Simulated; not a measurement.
Input file for the program: R-PBE/def2-TZVPPD on acetaldehyde (SMILES CC=O). Files ending in .json are basis or fitting sets from the Basis Set Exchange.

Input:
```yaml
crystal:
  periodic: [false, false, false]
  atoms:
    - {symbol: C, position_ang: [0.33632771, 0.97399835, 0.62507292]}
    - {symbol: C, position_ang: [0.23130795, -0.51711631, 0.64454143]}
    - {symbol: O, position_ang: [0.06686131, -1.19295885, 1.63322860]}
    - {symbol: H, position_ang: [-0.43970801, 1.37490429, -0.03418083]}
    - {symbol: H, position_ang: [1.29509693, 1.25497780, 0.17841822]}
    - {symbol: H, position_ang: [0.24399524, 1.39928110, 1.62200987]}
    - {symbol: H, position_ang: [0.31497418, -1.01451068, -0.34258958]}
basis:
  gaussian:
    orbitals: def2-TZVPPD.json
hamiltonian:
  xc: {name: PBE}
scf: {lower_state_search: off}
```

The log:

```
WARN dft: RAYON_NUM_THREADS=1 ignored (pool sized by the plan → 1); use --threads N
Functional definition: PBE
these checks for a lower state are left out or cut short: stability, starts, cluster_reference, orbital_swaps, neighbouring_geometries, increment
integrals: 0.06 GiB planned
768 factors; their error is unknown
mean field: 0.61 GiB planned
mean field evaluation 1: about -4174.1039 eV, gradient 6.4e1 eV
mean field evaluation 2: about -4153.1934 eV, gradient 1.1e2 eV
mean field evaluation 4: about -4182.4900 eV, gradient 8.4e0 eV
mean field evaluation 8: about -4182.6383 eV, gradient 2.0e-1 eV
mean field evaluation 16: about -4182.6137 eV, gradient 4.9e-5 eV
mean field -4182.61373546 eV, -153.7082197009 hartree, gradient 3.4e-6 eV, S^2 0.000000; 0 other end points of the search recorded, 0 dependent functions left out
reference -4182.61378274 eV, -153.7082214381 hartree; 12, 12 occupied and 170, 170 virtual orbitals, 768 factors
Total energy: -4182.61378274 eV, -153.7082214381 hartree
Checks for a lower state left out: stability, starts, cluster_reference, orbital_swaps, neighbouring_geometries, increment
```

The calculation finished and met its thresholds.

Cost: around 0.5 core-seconds (rough).
